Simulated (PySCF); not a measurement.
Species: C4H4FN.
Numbering: `[F:1]/[CH:2]=[CH:3]/[C:4]1=[N:5][CH2:6]1` (hydrogens: H7 on C2; H8 on C3; H9, H10 on C6)

Computed, not measured: MP2 and CCSD/aug-cc-pVDZ in PySCF, restricted Hartree–Fock reference, frozen core, non-relativistic, gas phase, PBE0-D3(BJ)/def2-SVP geometry.

E(HF) = -307.62300 Eh.

How large is the problem?

174 basis functions and 44 electrons; 6 orbitals frozen, which leaves o = 16 correlated occupied and v = 152 virtual orbitals. That is o·v = 2432 singles and o·v(o·v + 1)/2 = 2958528 distinct closed-shell doubles amplitudes before symmetry; the costliest CCSD step grows as o²v⁴ = 1.4 × 10^11.

What are the MP2 and CCSD correlation energies?

MP2 -0.9078 Eh and CCSD -0.9395 Eh, which gives totals of -308.53077 and -308.56253 Eh. That is 0.799 eV for each correlated electron at CCSD (2467 kJ/mol in all, 0.304 % of the total energy); MP2 gives 96.6 % of the CCSD value.

What is the T1 diagnostic?

0.0136, below the customary warning level of 0.02. It is the norm of the spatial-orbital singles amplitudes over the root of the number of correlated electrons, so the norm is 0.077.

How does correlation change the dipole moment?

HF gives 2.57 D and CCSD (unrelaxed density) 2.20 D, a change of -0.37 D.

Connected triples and the basis-set limit are missing.

The job also held the EOM ionisation roots. Time: 11 min; peak memory 3.1 GiB. Hardware: Arm Neoverse V1, one thread, no GPU, on a shared host.

The values belong to the conformer `[F:1]/[CH:2]=[CH:3]/[C:4]1=[N:5][CH2:6]1`: C2–C3–C4–N5 180°.
